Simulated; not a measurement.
The cluster C₄H₂⁺, relaxed as a doublet with UKS PBE-D4/def2-TZVP, starting from the GFN2-xTB geometry. Force threshold 0.02 eV/Å.

The relaxation made no stability test and no search for a lower SCF solution. The structure comes from a short search, and lower isomers may exist.

Start:

Cartesian coordinates in Å:
```
C -0.659 -0.049 -0.090
C 1.879 0.115 0.241
C -1.879 -0.117 -0.241
C 0.661 0.033 0.079
H 2.932 0.186 0.381
H -2.934 -0.169 -0.370
```

| step | energy (eV) | largest force component (eV/Å) | SCF passes |
| --- | --- | --- | --- |
| 1 | -4162.9438 | 0.764 | 157 |
| 2 | -4162.9634 | 0.172 | 25 |
| 3 | -4162.9643 | 0.101 | 23 |
| 4 | -4162.9646 | 0.007 | 23 |

Force components are those of the run's own axes.

End:

| atom | x (Å) | y (Å) | z (Å) |
| --- | --- | --- | --- |
| C1 | -0.657 | -0.040 | -0.084 |
| C2 | 1.887 | 0.115 | 0.242 |
| C3 | -1.887 | -0.115 | -0.242 |
| C4 | 0.657 | 0.040 | 0.084 |
| H5 | 2.957 | 0.180 | 0.379 |
| H6 | -2.957 | -0.180 | -0.379 |

By distances, no bond broke or formed. The bond that changes most is C2–H5, from 1.06 to 1.08 Å (atoms count from 1).

No frequencies were taken in this run, so the end may be a saddle point.

Run time 10 s (4 threads of Arm Neoverse V2 on a shared host).
